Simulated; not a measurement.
Stretching the C1–F2 bond in CH3F (SMILES CF) (multiplicity 1 held, fragments rigid). Energies count from the point at 1.389 Å.
Geometry at that point (charge 0, multiplicity 1):
```xyz
5

C     -0.626     0.091     0.061
F      0.742    -0.108    -0.072
H     -0.906    -0.067     1.103
H     -0.865     1.112    -0.241
H     -1.149    -0.621    -0.580
```

R- and RO- levels are restricted; in cc, def2 and unpolarised 6-31G sets they are followed outwards from rest. Unrestricted levels (U-) break spin symmetry where that is lower. Curves can end on different states.

Run with an electronic-structure code. Values without a source in brackets are computed.

### Question
One of these levels gives 585.6 kJ/mol for the energy at R = 4.446 Å. Name it.
A) U-r2SCAN/cc-pVTZ
B) R-PBE/cc-pVTZ
C) R-HF/cc-pVTZ
D) R-B3LYP/cc-pVTZ

### Answer
B, R-PBE/cc-pVTZ. The others give 885.0 (R-HF/cc-pVTZ), 480.6 (U-r2SCAN/cc-pVTZ), 651.5 (R-B3LYP/cc-pVTZ)

Doubts at one or more of the structures used: a restricted determinant that unrestricted orbitals would lower (R-HF/cc-pVTZ, R-PBE/cc-pVTZ, R-B3LYP/cc-pVTZ); a spin-contaminated determinant (U-r2SCAN/cc-pVTZ).
